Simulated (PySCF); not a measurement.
**Unknown compound**

Molecular formula: C₄H₆N₂. Simulated spectra:

1H NMR (300 MHz, computed): δ 7.46 (d, J = 2.3 Hz, 1H), 7.39 (d, J = 2.8 Hz, 1H), 6.46 (t, J = 2.5 Hz, 1H), 4.06 (s, 3H).

13C{1H} NMR (computed): δ 141.0 (CH), 131.7 (CH), 112.8 (CH), 39.5 (CH3).

- GFN2-xTB structure
- spin–spin couplings from B3LYP/pcJ-1 (spin–dipole term only in couplings to heteroatoms)
- σ from GIAO-PBE0/pcSseg-1
- program: PySCF
- non-relativistic Hamiltonian, isolated molecule, one conformer, fast rotation and ring inversion assumed for equivalent nuclei

Referencing at the same level of theory: 1H (31.72 ppm), 13C (186.93 ppm) vs TMS.

Which of these isomers gave the spectra?
A. Cn1ccnc1
B. Cc1ncc[nH]1
C. Cn1cccn1
D. Cc1cc[nH]n1

## Answers

C. 

- Rings plus π bonds: 3 (1 ring in the answer).
- 4 carbon signals for 4 carbons: no two carbons are equivalent.
- Carbon types of the structure: 3 × CH, 1 × CH3, which accounts for all hydrogens.
- δC 141.0, 131.7: aromatic CH next to a ring nitrogen.
- δC 112.8: aromatic CH.
- δC 39.5: methyl carbon bonded to N; the inductive effect lowers its shielding.
- δH 7.46, 7.39: hydrogen on an aromatic CH next to a ring nitrogen; the ring current deshields protons in the ring plane.
- δH 6.46: hydrogen on an aromatic CH; it sits in the deshielding region of the aromatic ring current.

The others: Cn1ccnc1 has carbons computed at 140.3, 137.2, 122.6, 33.6; Cc1cc[nH]n1 would give 3 signals for carbon-bound and other non-exchanging H, not 4; Cc1ncc[nH]1 would give 3 signals for carbon-bound and other non-exchanging H, not 4.

Multiplet labels drop couplings under 1 Hz and merge nearly equal ones. Unscaled 3J(H,H) at this level run about 10 % above measured values. Shifts are as computed. Against solution values, carbons near 30 ppm lie about +3 ppm off and those near 130 ppm about +5 ppm. Of 1211 compounds with measured shifts, 218 miss one by over three times the rms of a fit or turn the order of signals round; such compounds aren't used in these exercises.

Wall time of the runs with 12 atoms in the input: PBE0/pcSseg-1 NMR shielding (4 runs), 9.7 to 13 s each; B3LYP/pcJ-1 indirect spin-spin coupling, 20 s. They ran on one thread of Arm Neoverse V1 (where recorded). The times give a sense of scale, and aren't a controlled comparison. Some hosts were shared with other jobs, which can slow a run.
